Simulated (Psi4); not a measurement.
# PBE0/cc-pVDZ run of C4H10O (2-methyl-1-propanol)

What is the vertical ionisation energy of C4H10O (2-methyl-1-propanol) at PBE0/cc-pVDZ? 

The calculation is run with Psi4 1.11.

2 further runs of the same task are left out: 2 set aside as unsound or not needed.

**1. The molecule**

The species is C4H10O (15 atoms), meant as a singlet with charge 0. As SMILES, `CC(C)CO`. The shape is that of a PBE0-D4/def2-TZVP optimisation. This is one conformer, not always the lowest.

Bond lengths: C1–C2 1.521 Å, C2–C3 1.521 Å, C2–C4 1.522 Å, C4–O5 1.411 Å, C1–H6 1.093 Å, C1–H7 1.093 Å, C1–H8 1.096 Å, C2–H9 1.097 Å, C3–H10 1.093 Å, C3–H11 1.095 Å, C3–H12 1.092 Å, C4–H13 1.093 Å, C4–H14 1.102 Å, O5–H15 0.960 Å. Some angles: C1–C2–C3 111.1°, C1–C2–C4 111.5°, C3–C2–C4 109.7°, C2–C4–O5 114.1°, C1–C2–H9 108.4°, C3–C2–H9 108.8°, C4–C2–H9 107.1°, C2–C1–H6 112.0°, C2–C1–H7 111.1°, C2–C1–H8 110.8°.

**2. Energy and forces at PBE0/cc-pVDZ**

The input, job.inp:

```
memory 1.6 GB

molecule mol {
  C
  C 1 1.521111
  C 2 1.520866 1 111.1498
  C 2 1.522392 3 109.68871 1 -123.81078
  O 4 1.410898 2 114.08075 3 -175.06232
  H 1 1.093431 2 111.96174 3 176.16588
  H 1 1.092588 6 106.92454 2 121.90997
  H 1 1.095582 7 107.5307 6 -116.11377
  H 2 1.096897 3 108.82982 4 -116.84533
  H 3 1.093141 2 111.49567 9 -59.50496
  H 3 1.094791 10 107.74272 2 121.93322
  H 3 1.092366 10 107.82337 11 115.78254
  H 4 1.093205 5 105.70448 2 -120.44666
  H 4 1.101707 13 107.11935 5 118.34682
  H 5 0.959883 4 108.41079 13 171.83812
  symmetry c1
  no_reorient
  no_com
}

set {
  reference rks
  puream true
  e_convergence 1e-09
  d_convergence 1e-08
  scf_type pk
  dft_radial_points 99
  dft_spherical_points 590
}

e, wfn = gradient('pbe0/cc-pVDZ', return_wfn=True)
oeprop(wfn, 'LOWDIN_CHARGES', 'QUADRUPOLE', 'MULLIKEN_CHARGES')
print_variables()
```

On the command line:

```
$ psi4 -i job.inp -o job.out -n 1
```

job.out:

```text
[...]
  Running in c1 symmetry.
[...]
  Nuclear repulsion =  193.835856157199714
[...]
  Multiplicity = 1
[...]
  Nalpha       = 21
  Nbeta        = 21
[...]
    Number of basis functions: 120
[...]
   @RKS iter   1:  -232.99777218459064   -1.79325e-01   7.29695e-03 ADIIS/DIIS
[...]
   @RKS iter  11:  -233.39863858099179   -1.75078e-11   8.18184e-09 DIIS
[...]
  @RKS Final Energy:  -233.39863858099179
   => Energetics <=
    Nuclear Repulsion Energy =            193.8358561571997143
    One-Electron Energy =                -699.4120359068173229
    Two-Electron Energy =                 297.8596255674560780
    DFT Exchange-Correlation Energy =     -25.6820843988302769
    Empirical Dispersion Energy =           0.0000000000000000
    VV10 Nonlocal Energy =                  0.0000000000000000
    Total Energy =                       -233.3986385809918147
[...]
  -Total Gradient:
     Atom            X                  Y                   Z
    ------   -----------------  -----------------  -----------------
       1        0.000411165227    -0.000065216074    -0.003939077331
       2       -0.003265913540     0.002524143760     0.000649751081
       3        0.000554882429    -0.003805397271     0.001681239672
       4        0.001907020951    -0.005635725493     0.005364180087
       5        0.001770182330    -0.001518690454    -0.005533845853
       6       -0.000026405621    -0.005405447898     0.001818059192
       7        0.004415238588     0.002836673177     0.002300253632
       8       -0.004611009201     0.002422027796     0.002288422267
       9        0.004317131797    -0.002762428100    -0.001615393416
      10        0.000116416767     0.000217141256    -0.005679383121
      11       -0.004603427519     0.003003783538     0.001524201957
      12        0.004453000720     0.003168523333     0.001667039719
[...]
 Multipole Moments:
 ------------------------------------------------------------------------------------
     Multipole            Electronic (a.u.)      Nuclear  (a.u.)        Total (a.u.)
 ------------------------------------------------------------------------------------
 L = 1.  Multiply by 2.5417464519 to convert [e a0] to [Debye]
 Dipole X            :          1.2327838           -1.2386009           -0.0058171
 Dipole Y            :          4.2263449           -4.6625389           -0.4361939
 Dipole Z            :          1.1371623           -1.5353827           -0.3982204
 Magnitude           :                                                    0.5906594
 L = 2.  Multiply by 1.3450342976 to convert [e a0^2] to [Debye ang]
 Quadrupole XX       :       -102.7114096           78.3874403          -24.3239693
 Quadrupole XY       :        -88.1026426           87.9040910           -0.1985516
[...]
```

Run time: 81 s. Hardware: 1 thread of Intel Xeon Platinum 8488C (Sapphire Rapids), shared host; peak memory 0.8 GiB.

**3. The doublet cation at the same level**

The input, c4h10o.json:

```json
{
 "schema_name": "qcschema_input",
 "schema_version": 1,
 "molecule": {
  "schema_name": "qcschema_molecule",
  "schema_version": 2,
  "symbols": ["C", "C", "C", "C", "O", "H", "H", "H", "H", "H", "H", "H", "H", "H", "H"],
  "geometry": [-1.69017105, -0.1759335, 2.08096641, 0.6513886, 0.2331922, 0.46468365, 2.13312285, -2.20908984, 0.14891042, -0.02324363, 1.29880877, -2.1210286, -1.22378664, 3.67797396, -2.03769168, -2.70627678, 1.5890707, 2.42999882, -1.19279513, -0.95809115, 3.92590602, -2.99030262, -1.50497789, 1.17011842, 1.85930153, 1.63196748, 1.40331062, 3.83897862, -1.91901688, -0.97944505, 0.98908265, -3.65019498, -0.79689751, 2.70797754, -2.97367303, 1.97816531, 1.70037557, 1.58056693, -3.22443969, -1.18901568, -0.08673843, -3.1484727, -2.86463583, 3.46594669, -1.29408445],
  "molecular_charge": 1,
  "molecular_multiplicity": 2,
  "fix_symmetry": "c1",
  "fix_com": true,
  "fix_orientation": true
 },
 "driver": "gradient",
 "model": {
  "method": "pbe0",
  "basis": "cc-pVDZ"
 },
 "keywords": {
  "reference": "uks",
  "puream": true,
  "e_convergence": 1e-09,
  "d_convergence": 1e-08,
  "scf_type": "pk",
  "dft_radial_points": 99,
  "dft_spherical_points": 590,
  "maxiter": 100,
  "scf_properties": ["QUADRUPOLE", "MULLIKEN_CHARGES", "MAYER_INDICES"]
 }
}
```

On the command line:

```
$ psi4 --qcschema c4h10o.json -n 1 --memory 1600MB
```

stdout, cut to the lines that bear on the results:

```text
[...]
  Running in c1 symmetry.
[...]
  Nuclear repulsion =  193.835868600652248
[...]
  Multiplicity = 2
[...]
  Nalpha       = 21
  Nbeta        = 20
[...]
    Number of basis functions: 120
[...]
   @UKS iter   1:  -232.73568509560775    8.27623e-02   6.16796e-03 ADIIS/DIIS
[...]
   @UKS iter  18:  -233.03671061678909   -1.07150e-11   8.96928e-09 DIIS
[...]
   @S^2 Observed:                7.540366330E-01
[...]
  @UKS Final Energy:  -233.03671061678909
   => Energetics <=
    Nuclear Repulsion Energy =            193.8358686006522476
    One-Electron Energy =                -689.2655885317451521
    Two-Electron Energy =                 287.7877373384075668
    DFT Exchange-Correlation Energy =     -25.3947280241037596
    Empirical Dispersion Energy =           0.0000000000000000
    VV10 Nonlocal Energy =                  0.0000000000000000
    Total Energy =                       -233.0367106167890938
[...]
 Multipole Moments:
[...]
  -Total Gradient:
     Atom            X                  Y                   Z
    ------   -----------------  -----------------  -----------------
       1        0.000679128305    -0.006933121163     0.012822269370
       2        0.002878394500     0.031532309253    -0.063644754395
       3        0.004165060468    -0.006842269189     0.024318026660
       4       -0.002660849504    -0.046629108341     0.049511308907
       5       -0.032354835426     0.031809288225     0.003004064101
       6        0.003233776049    -0.004327706745    -0.003509695069
       7       -0.003715799450     0.002586786138    -0.004807762908
       8        0.003351892588     0.004780039568    -0.000257013367
       9       -0.002948192784    -0.009815067272     0.005304537341
      10       -0.005286382172     0.000412306952     0.001225173421
      11        0.001905359864     0.004882539283     0.000213219416
      12        0.000085867626    -0.002575736309    -0.009673833632
[...]
```

Run time: 2.4 min. Hardware: 1 thread of Intel Xeon Platinum 8488C (Sapphire Rapids), shared host; peak memory 0.82 GiB.

**4. Outcome**

At PBE0/cc-pVDZ:

| quantity | value |
| --- | --- |
| singlet C4H10O: total energy | -233.39864 Eh |
| singlet C4H10O: dipole moment | 1.50 D |
| singlet C4H10O: HOMO energy | -7.42 eV |
| singlet C4H10O: LUMO energy | 1.70 eV |
| singlet C4H10O: HOMO–LUMO gap | 9.12 eV |
| singlet C4H10O: largest force on an atom | 0.412 eV/Å |
| doublet cation: total energy | -233.03671 Eh |
| doublet cation: HOMO energy (highest over α and β) | -14.73 eV |
| doublet cation: LUMO energy (lowest over α and β) | -12.20 eV |
| doublet cation: ⟨S²⟩ | 0.754 |
| doublet cation: largest force on an atom | 3.655 eV/Å |
| vertical ionisation energy (to the doublet cation) | 9.849 eV |

The vertical ionisation energy comes to 9.85 eV (227 kcal/mol). The largest force (singlet C4H10O) is 0.41 eV/Å: the shape isn't a stationary point for this species at this level. The negative HOMO energy of the first species, 7.42 eV, lies 2.43 eV below that difference. Mulliken charges (singlet C4H10O) run from -0.28 on O5 to +0.16 on C4; they depend strongly on the basis. Mulliken charges (doublet cation) run from -0.28 on C2 to +0.22 on H15.
